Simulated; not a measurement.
A run for the program: R-wB97X-V/def2-TZVPPD on CH4 (SMILES C) with ghost functions, monomers drawn apart or pushed together. Files ending in .json are basis or fitting sets from the Basis Set Exchange.

Input:
```yaml
crystal:
  periodic: [false, false, false]
  atoms:
    - {symbol: C, position_ang: [0.10154463, -0.06870056, -0.20314418]}
    - {symbol: H, position_ang: [-0.57459387, -0.84581333, 0.15010535]}
    - {symbol: H, position_ang: [0.16497005, -0.10926554, -1.28954688]}
    - {symbol: H, position_ang: [-0.27483586, 0.90662026, 0.10205640]}
    - {symbol: H, position_ang: [1.09077818, -0.22655384, 0.22404995]}
basis:
  gaussian:
    orbitals: def2-TZVPPD.json
    ghost_atoms:
      - {symbol: Ge, position_ang: [-0.26400282, 0.17860727, 6.64647384]}
      - {symbol: H, position_ang: [0.34746663, 1.48847691, 6.12937527]}
      - {symbol: H, position_ang: [-0.35973842, 0.22963921, 8.17905304]}
      - {symbol: H, position_ang: [0.62449384, -1.00190455, 6.22955446]}
      - {symbol: H, position_ang: [-1.66852511, -0.00157459, 6.05330282]}
hamiltonian:
  xc: {name: wB97X-V}
scf: {lower_state_search: off}
```

The log:

```
WARN dft: RAYON_NUM_THREADS=1 ignored (pool sized by the plan → 1); use --threads N
Functional definition: wB97X-V
these checks for a lower state are left out or cut short: stability, starts, cluster_reference, orbital_swaps, neighbouring_geometries, increment
integrals: 0.13 GiB planned
986 factors; their error is unknown
integrals: 0.17 GiB planned
315 factors; integrals over basis functions are off by at most 3.4e-5 eV
mean field: 1.01 GiB planned
mean field evaluation 1: about -1100.5119 eV, gradient 3.1e1 eV
mean field evaluation 2: about -1101.6135 eV, gradient 2.0e1 eV
mean field evaluation 4: about -1102.5184 eV, gradient 1.2e-1 eV
mean field evaluation 8: about -1102.5111 eV, gradient 4.2e-2 eV
mean field -1102.51115183 eV, -40.5165375210 hartree, gradient 1.9e-6 eV, S^2 0.000000; 0 other end points of the search recorded, 0 dependent functions left out
reference -1102.51115048 eV, -40.5165374711 hartree; 5, 5 occupied and 222, 222 virtual orbitals, 986 factors
Total energy: -1102.51115048 eV, -40.5165374711 hartree
Checks for a lower state left out: stability, starts, cluster_reference, orbital_swaps, neighbouring_geometries, increment
```

The calculation finished and met its thresholds.

Cost: roughly 5 core-seconds.
